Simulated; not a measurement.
The input, for the program:

```yaml
crystal:
  periodic: [false, false, false]
  atoms:
    - {symbol: N, position_ang: [0.000000, 0.000000, 0.507670]}
    - {symbol: C, position_ang: [0.000000, 0.000000, -2.012330]}
    - {symbol: H, position_ang: [0.000000, 0.000000, 1.504659]}
basis:
  gaussian: {orbitals: 6-31G, point_charges: [{charge: -1.00, position_ang: [4.703, 0.179, -0.968]}]}
correlation: {active_space: {ras: {orbitals: [5, 0, 13], electrons: 7, max_holes: 2, max_particles: 2}, fixed_orbitals: true}}
```

```sh
$ dft run in.yaml --threads 1 --pin off --events-out ev --progress --plain --max-ram 2393MiB
```

Q: What does the program do with this input?

A: Stopped by an error. The input was made wrong on purpose (electron count of the space is wrong), so the run isn't a sound calculation of what was asked.
```
291 factors; integrals over basis functions are off by at most 3.5e-4 eV
mean field evaluation 1: about -2487.5918 eV, gradient 6.5e1 eV
mean field evaluation 2: about -2487.5922 eV, gradient 6.5e1 eV
mean field evaluation 4: about -2479.8791 eV, gradient 1.1e2 eV
mean field evaluation 8: about -2512.5892 eV, gradient 8.6e0 eV
mean field evaluation 16: about -2515.1453 eV, gradient 4.4e-2 eV
mean field evaluation 32: about -2515.1000 eV, gradient 1.9e0 eV
mean field evaluation 64: about -2515.1455 eV, gradient 2.4e-3 eV
mean field evaluation 96: about -2515.1455 eV, gradient 5.7e-3 eV
mean field evaluation 128: about -2515.0178 eV, gradient 4.4e-1 eV
mean field evaluation 160: about -2515.1045 eV, gradient 1.3e-1 eV
mean field evaluation 192: about -2510.3138 eV, gradient 2.6e-3 eV
mean field -2515.14550806 eV, -92.4298925942 hartree, gradient 2.5e-8 eV, S^2 0.000000; 14 other end points of the search recorded, 0 dependent functions left out
reference -2515.14550806 eV, -92.4298925942 hartree; 7, 7 occupied and 13, 13 virtual orbitals, 291 factors
Error: 7 electrons in 18 orbitals form no window around the highest filled level of the reference
```

The run behind this (3 atoms in its input) lasted 0.27 s of wall time on one thread of Arm Neoverse V2. The host was shared, and the program was a development build.
